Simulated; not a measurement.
# HOAl, singlet: the ladder up to full CI

Geometry: a point of a breathe scan, not a stationary point.

| atom | x (Å) | y (Å) | z (Å) |
| --- | --- | --- | --- |
| Al | 0.0000 | 0.0000 | 2.5163 |
| O | 0.0000 | 0.0000 | -0.4240 |
| H | 0.0000 | 0.0000 | -2.0923 |

Basis 6-31G. Correlated methods freeze the noble-gas cores, which leaves 10 electrons in 18 orbitals. R marks a restricted (for open shells ROHF) determinant, U an unrestricted one. Active spaces: valence = (10e, 9o) chosen from the atoms' valence shells; pair = (2e, 2o) about the gap.

Full CI is exact within this basis and frozen core; it isn't the basis-set limit. The frozen core follows each run's orbitals, which can shift R against U totals by a few meV.

Unrestricted rows (U) aren't spin-pure: their determinants' ⟨S²⟩ exceeds S(S+1) by up to 1.72, so they mix in states of higher spin.

The UHF ⟨S²⟩ is 1.718, the T1 diagnostic (RCCSD) is 0.1163 and the largest doubles amplitude (RCCSD) is 0.195.

```csv
level,E − E(full CI) (kJ/mol),share of correlation (%),wall time
RHF,608.8,0.00,–
UHF,401.8,33.99,–
RMP2,145.2,76.15,–
UMP2,192.0,68.47,–
CISD,116.3,80.90,0.66 s
RCCSD,44.1,92.75,–
UCCSD*,47.9,92.13,–
RCCSD(T),-1.4,100.23,0.99 s
UCCSD(T)*,27.6,95.46,17 s
BCCD(T),11.6,98.10,0.66 s
RCCSDT*,8.4,98.62,–
UCCSDT*,13.5,97.79,–
CISDTQ,13.5,97.79,8 s
RCCSDT(Q)*,-88.8,114.59,1.8 s
UCCSDT(Q)*,-2.9,100.47,29 s
RCCSDTQ,-0.2,100.03,31 s
CASSCF (pair space),437.5,28.14,–
NEVPT2 (pair space),95.7,84.28,0.45 s
MRCISD (pair space),68.5,88.75,–
MRCISD+Q (pair space),16.9,97.23,1 s
CASSCF (valence space),221.5,63.62,–
NEVPT2 (valence space),55.3,90.91,5.5 s
NEVPT4(SD) (valence space),11.8,98.06,7 s
MRCISD (valence space),14.1,97.69,–
MRCISD+Q (valence space),5.9,99.03,7.5 s
```

An asterisk marks runs whose energy the program itself flagged as in doubt.

The correlation energy at full CI, counted from RHF, is -6.310 eV. That run took 4.7 min on 1 thread of AMD EPYC 7R43, shared host over 18,367,552 determinants.

Times hold each run's SCF and search for its determinant on a shared host, so for small cases they say little of a method's own cost; they ran on 1 thread of AMD EPYC 7R43.

More than 5 meV below full CI, which no variational method can be: RCCSD(T), RCCSDT(Q), UCCSDT(Q).

The full-CI state has the irrep A1 of C2v, in the program's axes (one component, if the state is degenerate).

Natural occupations of full CI about the gap: 1.985 1.897 1.855 1.855 1.771 0.215 0.155 0.155 0.050 0.014; effectively unpaired electrons, Σ n²(2−n)², 0.67.
